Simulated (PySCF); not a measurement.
A molecule or molecular ion has these computed properties:

* **highest occupied level (ωB97X/def2-TZVPD, PySCF; gas phase, geometry B3LYP-D3(BJ)/def2-TZVP)**: -19.44 eV
* **mean static polarisability (B3LYP/def2-TZVPD, PySCF; gas phase, geometry B3LYP-D3(BJ)/def2-TZVP)**: 18.3 bohr³
* **highest occupied level (B3LYP/def2-TZVPD, PySCF; gas phase, geometry B3LYP-D3(BJ)/def2-TZVP)**: -16.67 eV
* **highest occupied level (PBE/def2-TZVPD, PySCF; gas phase, geometry B3LYP-D3(BJ)/def2-TZVP)**: -15.61 eV
* **orbital gap (ωB97X/def2-TZVPD, PySCF; gas phase, geometry B3LYP-D3(BJ)/def2-TZVP)**: 10.93 eV
* **orbital gap (B3LYP/def2-TZVPD, PySCF; gas phase, geometry B3LYP-D3(BJ)/def2-TZVP)**: 5.34 eV
* **mean static polarisability (PBE/def2-TZVPD, PySCF; gas phase, geometry B3LYP-D3(BJ)/def2-TZVP)**: 18.4 bohr³
* **mean static polarisability (ωB97X/def2-TZVPD, PySCF; gas phase, geometry B3LYP-D3(BJ)/def2-TZVP)**: 18.2 bohr³
* **orbital gap (PBE/def2-TZVPD, PySCF; gas phase, geometry B3LYP-D3(BJ)/def2-TZVP)**: 3.30 eV

### Question
Which substance is it?
A) CH4Sn (SMILES [CH3][SnH])
B) C2H6Cd (SMILES [CH3][Cd][CH3])
C) C2H3⁺ (connectivity [CH]=C, open form, charge +1, multiplicity 1)
D) C2H5Zn (SMILES C[CH2][Zn], multiplicity 2)

### Answer
C, C2H3⁺ (connectivity [CH]=C, open form, charge +1, multiplicity 1). Its positive charge pulls the occupied levels far down. The others differ: CH4Sn (SMILES [CH3][SnH]) has mean static polarisability 64.3 bohr³ (PBE/def2-TZVPD, PySCF; gas phase, geometry r2SCAN-D4/def2-TZVP) and mean static polarisability 62.9 bohr³ (B3LYP/def2-TZVPD, PySCF; gas phase, geometry r2SCAN-D4/def2-TZVP); C2H6Cd (SMILES [CH3][Cd][CH3]) has mean static polarisability 65.4 bohr³ (PBE/def2-TZVPD, PySCF; gas phase, geometry B3LYP-D3(BJ)/def2-SVP) and mean static polarisability 60.8 bohr³ (ωB97X/def2-TZVPD, PySCF; gas phase, geometry B3LYP-D3(BJ)/def2-SVP); C2H5Zn (SMILES C[CH2][Zn], multiplicity 2) has mean static polarisability 74.1 bohr³ (ωB97X/def2-TZVPD, PySCF; gas phase, geometry B3LYP-D3(BJ)/def2-SVP) and mean static polarisability 74.3 bohr³ (PBE/def2-TZVPD, PySCF; gas phase, geometry B3LYP-D3(BJ)/def2-SVP).
